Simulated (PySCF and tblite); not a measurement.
The numbers below are computed, except where a source is named.
C3H7F, numbered as in [CH3:1][CH2:2][CH2:3][F:4].

The ensemble was built from 90 distance-geometry starts (ETKDG and KDG, MMFF94s, GFN2-xTB) and rests on PBE0-D3(BJ)/def2-SVP geometries. Weights use PBE0-D3(BJ)/def2-TZVP energies plus GFN2-xTB zero-point and thermal terms (modes under about 100 cm⁻¹ blended into free rotors). Symmetry numbers and mirror images are counted. Conformers within 4 kcal/mol (GFN2-xTB free energy) were kept, 7 at most. Programs: PySCF with density fitting and tblite.

Rotational constants are equilibrium values for the commonest isotopes; dipoles come from the energy level named.

Torsions listed: C1–C2–C3–F4. Of a mirror pair one member is shown.

```csv
conformer,shape,symmetry
1,60°,C1 (pair)
2,179°,Cs
```

(1) Give the rotational constants and dipole components, as needed to look for these species in a jet-cooled rotational spectrum.

## Answers

(1) 
```json
{"conformer": "1", "A (MHz)": "14561", "B (MHz)": "5160", "C (MHz)": "4334", "abs μa (D)": "1.04", "abs μb (D)": "1.35", "abs μc (D)": "0.37", "κ": "-0.84", "Ic−Ia−Ib (u Å²)": "-16.1"}
{"conformer": "2", "A (MHz)": "27375", "B (MHz)": "3765", "C (MHz)": "3531", "abs μa (D)": "1.75", "abs μb (D)": "0.55", "abs μc (D)": "0.01", "κ": "-0.98", "Ic−Ia−Ib (u Å²)": "-9.5"}
```

Cost: the run behind this (11 atoms in its input) took 52 s of wall time on one thread of Arm Neoverse V2. The host was shared, so the time is rough.
